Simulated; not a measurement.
in.yaml

```yaml
crystal:
  periodic: [false, false, false]
  atoms:
    - {symbol: B, position_ang: [0.000000, 0.000000, 0.000000]}
    - {symbol: As, position_ang: [0.000000, 0.000000, 3.171000]}
basis:
  gaussian: {orbitals: cc-pVDZ}
total_charge: 1
magnetization: {spin_polarized: true, initial_magnetization: 3}
hamiltonian: {xc: hf, pseudopotentials: {relativity: scalar}}
output: {orbitals: {seedname: orbitals}}
```

```sh
$ dft run in.yaml --threads 1 --pin off --events-out ev --progress --plain --max-ram 2393MiB
```

Log:

```
463 factors; integrals over basis functions are off by at most 9.0e-4 eV
mean field evaluation 1: about -61982.0976 eV, gradient 8.2e0 eV
mean field evaluation 2: about -61982.1047 eV, gradient 8.2e0 eV
mean field evaluation 4: about -61982.9537 eV, gradient 1.0e0 eV
mean field evaluation 8: about -61983.0263 eV, gradient 3.2e-1 eV
mean field evaluation 16: about -61974.6468 eV, gradient 1.3e1 eV
mean field evaluation 32: about -61975.3076 eV, gradient 7.2e0 eV
mean field evaluation 64: about -61966.0149 eV, gradient 3.0e1 eV
mean field evaluation 96: about -61976.9299 eV, gradient 8.3e0 eV
mean field -61983.03834647 eV, -2277.8346456204 hartree, gradient 3.3e-5 eV, S^2 3.825037; 0 other end points of the search recorded, 0 dependent functions left out
reference -61983.03834647 eV, -2277.8346456204 hartree; 20, 17 occupied and 21, 24 virtual orbitals, 463 factors
Total energy: -61983.03834647 eV, -2277.8346456204 hartree
Relativity: scalar
```

Ran on 1 thread of Arm Neoverse V1, shared host: 1.1 s wall, 0.16 GiB peak host memory.
